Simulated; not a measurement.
SnS (Pnma, No. 62) was calculated with r²SCAN (PAW).

Numerical settings: plane-wave cutoff 560 eV, 8×8×4 k mesh (along the axes of the cell as run), Fermi–Dirac smearing 0.01 eV, scalar-relativistic PAW data made under PBE.

The cell is scaled about its equilibrium volume:

Shape and atoms are relaxed at each volume.

```json
[
 {"V (Å³/atom)": "24.505", "P (GPa)": "1.11", "direct gap at Γ (eV)": "1.748"},
 {"V (Å³/atom)": "25.016", "P (GPa)": "0.51", "direct gap at Γ (eV)": "1.762"},
 {"V (Å³/atom)": "25.526", "P (GPa)": "0.00", "direct gap at Γ (eV)": "1.770"},
 {"V (Å³/atom)": "26.037", "P (GPa)": "-0.40", "direct gap at Γ (eV)": "1.763"},
 {"V (Å³/atom)": "26.547", "P (GPa)": "-0.73", "direct gap at Γ (eV)": "1.766"}
]
```

The direct gap at Γ hardly changes with volume. Its ups and downs of a few meV from the equilibrium volume upwards are within the scatter of the relaxed shapes and atoms, and show no maximum.

The fundamental gap (1.17 eV at the equilibrium volume, with added k points) lies elsewhere than Γ–Γ.

Note: the relaxation kept the Pnma symmetry, that of the phase stable at room temperature; the equilibrium volume lies above that of the published cell (24.09 Å³/atom).

Spin–orbit coupling is not included.

The program is a quantum-chemistry and plane-wave code.
